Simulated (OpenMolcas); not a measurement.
# triplet H3O+: a chain of runs, part 2 of 2

OpenMolcas 26.06.

**5. The energy at SC-NEVPT2(2,2)/STO-3G (run 4)**

File step4.inp:

```
&GATEWAY
BasLib=$CurrDir
Coord
4
angstrom
O        0.196050      -0.061020      -0.056900
H        0.214230       0.919440       0.016470
H       -0.413410      -0.366620      -0.765680
H        0.003130      -0.491800       0.806120
Basis=STO-3G
Group=NoSym
&SEWARD
&RASSCF
FileOrb=$CurrDir/step2.RasOrb
Spin=3
Nactel=2 0 0
Inactive=4
Ras2=2
OrbListing=Nothing
OrbAppear=Compact
&CASPT2
SC-NEVPT2
Frozen=1
```

The basis set STO-3G is read from a file made from the Basis Set Exchange's data (not shown).

Started as:

```bash
$ export MOLCAS_MEM=1860
$ pymolcas step4.inp > step4.log
```

Standard output:

```text
--- Start Module: gateway ---

                                              &GATEWAY

                       available to each process: 1.9 GB of memory, 1 thread

 Basis Set     1 Label: O.STO-3G
 Basis set is read from library:.
 basistype.tbl is not found

 Basis Set     2 Label: H.STO-3G
 Basis set is read from library:.
 basistype.tbl is not found

++    Symmetry information:
      ---------------------

                    Character Table for C1

                             E
                    a        1  x, y, xy, Rz, z, xz, Ry, yz, Rx, I
--

++    Basis set information:
      ----------------------

      Basis set label: O.STO-3G.........

      Electronic valence basis set:
      ------------------
      Associated Effective Charge   8.000000 au
      Associated Actual Charge      8.000000 au
      Nuclear Model: Point charge

      Shell  nPrim  nBasis  Cartesian Spherical Contaminant
         s       6       2        X
         p       3       1        X

      Basis set label: H.STO-3G.........

      Electronic valence basis set:
      ------------------
      Associated Effective Charge   1.000000 au
      Associated Actual Charge      1.000000 au
      Nuclear Model: Point charge

      Shell  nPrim  nBasis  Cartesian Spherical Contaminant
         s       3       1        X
--

++    Molecular structure info:
      -------------------------

                    ************************************************
                    **** Cartesian Coordinates / bohr, angstrom ****
                    ************************************************

     Center  Label                x              y              z                     x              y              z
        1      O1               0.370481      -0.115311      -0.107525              0.196050      -0.061020      -0.056900
        2      H2               0.404836       1.737490       0.031124              0.214230       0.919440       0.016470
        3      H3              -0.781232      -0.692811      -1.446926             -0.413410      -0.366620      -0.765680
        4      H4               0.005915      -0.929367       1.523346              0.003130      -0.491800       0.806120

                    ***************************************
                    *    InterNuclear Distances / bohr    *
                    ***************************************

               1 O1            2 H2            3 H3            4 H4
    1 O1       0.000000
    2 H2       1.858299        0.000000
    3 H3       1.858478        3.081842        0.000000
    4 H4       1.858854        3.081881        3.081894        0.000000

                    *******************************************
                    *    InterNuclear Distances / angstrom    *
                    *******************************************

               1 O1            2 H2            3 H3            4 H4
    1 O1       0.000000
    2 H2       0.983369        0.000000
    3 H3       0.983464        1.630841        0.000000
    4 H4       0.983663        1.630861        1.630868        0.000000

                    **************************************
                    *    Valence Bond Angles / degree    *
                    **************************************
                          Atom centers                 Phi
                      2 H2       1 O1       3 H3       112.03
                      2 H2       1 O1       4 H4       112.01
                      3 H3       1 O1       4 H4       112.00
--

            Nuclear Potential Energy             13.88677132 au

--- Stop Module: gateway /rc=_RC_ALL_IS_WELL_ ---

--- Start Module: seward ---

                                              &SEWARD

                       available to each process: 1.9 GB of memory, 1 thread

               SEWARD will generate:
                  Multipole Moment integrals up to order  2
                  Kinetic Energy integrals
                  Nuclear Attraction integrals (point charge)
                  One-Electron Hamiltonian integrals
                  Velocity integrals
                  Orbital angular momentum around (  0.2920  -0.0909  -0.0847 )
                  Velocity quadrupole around (  0.2920  -0.0909  -0.0847 )
                  Two-Electron Repulsion integrals

                   Integrals are discarded if absolute value <: 1.00E-14
                   Integral cutoff threshold is set to       <: 1.00E-16

            Nuclear Potential Energy             13.88677132 au

      Basis set specifications :
      Symmetry species         a
      Basis functions            8

--- Stop Module: seward /rc=_RC_ALL_IS_WELL_ ---

--- Start Module: rasscf ---

                                              &RASSCF

                       available to each process: 1.9 GB of memory, 1 thread

      Header of the ONEINT file:
      --------------------------

      OrdInt status: non-squared

      Cartesian coordinates in angstrom:
      -----------------------------------------------------
      No.  Label        X            Y            Z
      -----------------------------------------------------
       1   O1         0.19605000  -0.06102000  -0.05690000
       2   H2         0.21423000   0.91944000   0.01647000
       3   H3        -0.41341000  -0.36662000  -0.76568000
       4   H4         0.00313000  -0.49180000   0.80612000
      -----------------------------------------------------
      Nuclear repulsion energy =   13.88677132

++    Wave function specifications:
      -----------------------------

      Number of closed shell electrons           8
      Number of electrons in active shells       2
      Max number of holes in RAS1 space          0
      Max nr of electrons in RAS3 space          0
      Number of inactive orbitals                4
      Number of active orbitals                  2
      Number of secondary orbitals               2
      Spin quantum number                      1.0
      State symmetry                             1
--

++    Orbital specifications:
      -----------------------

      Symmetry species                           1
                                                 a
      Frozen orbitals                            0
      Inactive orbitals                          4
      Active orbitals                            2
      RAS1 orbitals                              0
      RAS2 orbitals                              2
      RAS3 orbitals                              0
      Secondary orbitals                         2
      Deleted orbitals                           0
      Number of basis functions                  8
--

++    CI expansion specifications:
      ----------------------------

      Number of CSFs                             1
      Number of determinants                     1
      Number of root(s) required                 1
      Root chosen for geometry opt.              1
      CI root used                               1

      highest root included in the CI            1
      max. size of the explicit Hamiltonian      1
--

++    Optimization specifications:
      ----------------------------

      RASSCF algorithm: Conventional
      Maximum number of macro iterations       200
      Maximum number of SX iterations          100
      Threshold for RASSCF energy            1.000E-08
      Threshold for max MO rotation          1.000E-01
      Threshold for max BLB element          1.000E-04
      Level shift parameter                  5.000E-01
      Make Quasi-Newton update
--

      The MO-coefficients are taken from the file:
      step2.RasOrb
      Title: RASSCF average (pseudo-natural) orbitals

      Total molecular charge    1.00

      ************************************************************************************************************************
      *                                            Wave function control section                                             *
      ************************************************************************************************************************

                                         RASSCF iterations: Energy and convergence statistics
                                         ----------------------------------------------------

          iter iter root      energy       change     param      element    value   shift minimum  type update hh:mm:ss
 Nr of preliminary CI iterations:   1
        1   1    3    1   -74.86127807    0.00E+00  -4.34E-06    6   7 1  2.17E-06   0.20   0.00    SX    NO    0:00:00
        2   1    3    1   -74.86127807   -2.71E-11  -3.59E-06    6   7 1  1.79E-06   0.20   0.00    SX    NO    0:00:00
        3   1    3    1   -74.86127807   -1.76E-11  -2.96E-06    6   7 1  1.48E-06   0.20   0.00    SX    NO    0:00:00
        4   1    3    1   -74.86127807   -1.21E-11  -2.45E-06    6   7 1  1.22E-06   0.20   0.00    SX    NO    0:00:00
      Convergence after  4 iterations
        5   1    3    1   -74.86127807   -8.21E-12  -2.45E-06    6   7 1  1.01E-06   0.20   0.00    SX    NO    0:00:00

      ************************************************************************************************************************
                                                      Wave function printout:
                       occupation of active orbitals, and spin coupling of open shells (u,d: Spin up or down)
      ************************************************************************************************************************

      Note: transformation to natural orbitals
      has been made, which may change the order of the CSFs.

      printout of CI-coefficients larger than  0.05 for root  1
      energy=     -74.861278
      conf/sym  11     Coeff  Weight
             1  uu   1.00000 1.00000

      Natural orbitals and occupation numbers for root  1
      sym 1:   1.000000   1.000000

      ************************************************************************************************************************
      *                                                    Final results                                                     *
      ************************************************************************************************************************

++    Final optimization conditions:
      ------------------------------

      Average CI energy                             -74.86127807
      RASSCF energy for state  1                    -74.86127807
      Super-CI energy                                -0.00000000
      RASSCF energy change                           -0.00000000
      Max change in MO coefficients               2.783E-06
      Max non-diagonal density matrix element    -2.449E-06
      Maximum BLB matrix element                  1.009E-06
      (orbital pair   6,   7 in symmetry   1)
      Norm of electronic gradient            1.475E-06
--

      Final state energy(ies):
      ------------------------

::    RASSCF root number  1 Total energy:    -74.86127807
      Von Neumann Entropy (Root   1) =  1.00000

      Mulliken population analysis for root number:  1
      -----------------------------------------------

++    Molecular charges:
      ------------------

      Mulliken charges per centre
      ---------------------------

                O1      H2      H3      H4
      Total    7.8031  0.7318  0.7322  0.7329

      N-E      0.1969  0.2682  0.2678  0.2671

      Total electronic charge=   10.000000

      Total            charge=    1.000000
--

      Expectation values of various properties for root number:  1
      -----------------------------------------------------------

++    Molecular properties:
      ---------------------

      Charge (e):
                      =    1.0000
      Dipole Moment (debye):
      Origin of the operator (angstrom)=    0.1545   -0.0481   -0.0448
                   X= -5.2780E-01               Y=  1.6831E-01               Z=  1.4993E-01           Total=  5.7392E-01
      Center of Charge (angstrom)
                     X=    0.04460915               Y=   -0.01304356               Z=   -0.01362376
      Quadrupole Moment (debye*angstrom):
      Origin of the operator (angstrom)=    0.1545   -0.0481   -0.0448
                  XX= -5.3064E+00              XY=  2.2283E-01              XZ=  2.0772E-01              YY= -4.6598E+00
                  YZ= -6.2748E-02              ZZ= -4.6547E+00
      In traceless form (debye*angstrom)
                  XX= -6.4916E-01              XY=  3.3424E-01              XZ=  3.1158E-01              YY=  3.2074E-01
                  YZ= -9.4122E-02              ZZ=  3.2842E-01
--

      Mulliken spin population analysis for root number:  1
      ---------------------------------------------------

++    Molecular charges:
      ------------------

      Mulliken spin population per centre
      ---------------------------

                O1      H2      H3      H4
      Total    1.1353  0.2876  0.2881  0.2891

      Total electronic spin=    2.000000
--

      Average orbitals are written to the RASORB file
      Natural orbitals for root   1 are written to the RASORB.1 file
      Spin density orbitals for root   1 are written to the SPDORB.1 file

--- Stop Module: rasscf /rc=_RC_ALL_IS_WELL_ ---

--- Start Module: caspt2 ---

                                              &CASPT2

                       available to each process: 1.9 GB of memory, 1 thread

 ###############################################################################
 ###    WARNING: User changed nr of frozen orbitals.                         ###
 ###############################################################################

++    Wave function specifications:
      -----------------------------

      Number of closed shell electrons           6
      Number of electrons in active shells       2
      Max number of holes in RAS1 space          0
      Max number of electrons in RAS3 space      0
      Number of inactive orbitals                3
      Number of active orbitals                  2
      Number of secondary orbitals               2
      Spin quantum number                      1.0
      State symmetry                             1
      Number of CSFs                             1
      Number of CASSCF root(s) available         1
      NEVPT2 state passed to geometry opt.       1
      A file JOBMIX will be created
      This is a high spin open shell RHF reference function
--

++    Orbital specifications:
      -----------------------

      Symmetry species                           1
                                                 a
      Frozen orbitals                            1
      Inactive orbitals                          3
      Active orbitals                            2
      Secondary orbitals                         2
      Deleted orbitals                           0
      Number of basis functions                  8
--

++    NEVPT2 specifications:
      ----------------------

      Type of calculation                        SS-NEVPT2
      Internal contraction for energies          partially and strongly contracted
                                                 (PC-NEVPT2 and SC-NEVPT2)
      Denominator threshold for SC-NEVPT2        1.00E-09
      Fock operator                              state-specific
      0th-order Hamiltonian                      DYALL
      IPEA shift                                 0.00
      Real shift                                 0.00
      Imaginary shift                            0.00
      The input orbitals will be transformed to quasi-canonical
--

--------------------------------------------------------------------------------
 Estimated memory requirements:
  POLY3 :                   250042
  RHS:                      250230
  SIGMA :                   250192
  PRPCTL:                        0
 Available workspace:    232492061

++ NEVPT2 computation for group   1

********************************************************************************
 Multi-State initialization phase begins for group   1
--------------------------------------------------------------------------------
********************************************************************************
 Compute H0 matrices for state    1
--------------------------------------------------------------------------------
--------------------------------------------------------------------------------
 H0 matrices have been computed.

********************************************************************************
  NEVPT2 EQUATION SOLUTION
--------------------------------------------------------------------------------
 ###############################################################################
 ###    Location: AixRd                                                      ###
 ###    File: LUCIEX                                                         ###
 ###    Premature abort while reading buffer from disk                       ###
 ###    End of file reached                                                  ###
 ###############################################################################

--- Stop Module: caspt2 /rc=-6 ---

.########################.
.# Non-zero return code #.
.########################.

    Timing: Wall=1.49 User=1.09 System=0.39
```

Run time: 1.7 s. Hardware: 1 thread of Arm Neoverse V1, shared host; peak memory 0.37 GiB.

The run ended with an error.

**6. A single-point energy at MRCI(2,2)/STO-3G (run 5)**

File step5.input:

```
* H3O MRCI
>>> EXPORT MOLCAS_PRINT=2

&GATEWAY
 BasLib=$CurrDir
 Coord
 4
 angstrom
 O        0.196050      -0.061020      -0.056900
 H        0.214230       0.919440       0.016470
 H       -0.413410      -0.366620      -0.765680
 H        0.003130      -0.491800       0.806120
 Basis=STO-3G
 Group=NoSym

&SEWARD

&RASSCF
 FileOrb=$CurrDir/step2.RasOrb
 Spin=3
 Nactel=2 0 0
 Inactive=4
 Ras2=2
 OrbListing=Nothing
 OrbAppear=Compact

&MOTRA
 LumOrb
 Frozen=1

&GUGA
 Electrons=8
 Spin=3
 Inactive=3
 Active=2
 CIAll=1

&MRCI
 SDCI
```

The basis set STO-3G is read from a file made from the Basis Set Exchange's data (not shown).

Started as:

```bash
$ export MOLCAS_MEM=1860
$ pymolcas step5.input > step5.log
```

Standard output (excerpt; [...] marks lines left out):

```text
--- Start Module: gateway ---
[...]
--- Stop Module: gateway /rc=_RC_ALL_IS_WELL_ ---
[...]
      Basis functions            8
[...]
      Number of active orbitals                  2
[...]
      Spin quantum number                      1.0
[...]
      Active orbitals                            2
[...]
      Number of CSFs                             1
[...]
      Number of root(s) required                 1
[...]
      Convergence after  4 iterations
[...]
      printout of CI-coefficients larger than  0.05 for root  1
      energy=     -74.861278
      conf/sym  11     Coeff  Weight
             1  uu   1.00000 1.00000
      Natural orbitals and occupation numbers for root  1
      sym 1:   1.000000   1.000000
      ************************************************************************************************************************
      *                                                    Final results                                                     *
[...]
::    RASSCF root number  1 Total energy:    -74.86127807
[...]
      Dipole Moment (debye):
      Origin of the operator (angstrom)=    0.1545   -0.0481   -0.0448
                   X= -5.2780E-01               Y=  1.6831E-01               Z=  1.4993E-01           Total=  5.7392E-01
      Center of Charge (angstrom)
[...]
      *** WARNING: Default frozen orbitals is overwritten by user input.
      *** Default values:   1
[...]
--- Start Module: guga ---
[...]
--- Stop Module: guga /rc=_RC_ALL_IS_WELL_ ---
--- Start Module: mrci ---
[...]
       (But an ACPF correction will be computed)
       USE THE DEFAULT ACPF G-VALUE GFAC=  0.25000000000000000
[...]
                      CI ENERGY:   -74.91502333
[...]
                ACPF CORRECTION:    -0.00149929
[...]
      Total electronic charge=   10.000000
      Total            charge=    1.000000
[...]
     ACPF CORRECTION:     -0.00149929
[...]
  CI State   1     Total energy:    -74.91502333     QDav:     -0.00201782     QACPF:     -0.00149929
[...]
--- Stop Module: mrci /rc=_RC_ALL_IS_WELL_ ---
[...]
```

Wall time 1.8 s (1 thread of Arm Neoverse V1, shared host); peak memory 0.37 GiB.

**7. Summary of results**

What follows sums up all 2 parts.

| quantity | value |
| --- | --- |
| run 1, UHF/STO-3G: total energy | -74.86219 Eh |
| run 1, UHF/STO-3G: HOMO energy (highest over α and β) | -10.03 eV |
| run 1, UHF/STO-3G: LUMO energy (lowest over α and β) | -8.43 eV |
| run 1, UHF/STO-3G: ⟨S²⟩ | 2.003 |
| run 2, CASSCF(2,2)/STO-3G: total energy | -74.86128 Eh |
| run 3, CASPT2(2,2)/STO-3G: total energy | -74.89866 Eh |
| run 5, MRCI(2,2)/STO-3G: total energy | -74.91502 Eh |
| run 4, SC-NEVPT2(2,2)/STO-3G | no result (crashed) |

**Reading.** 1 of the 5 runs did not end normally.
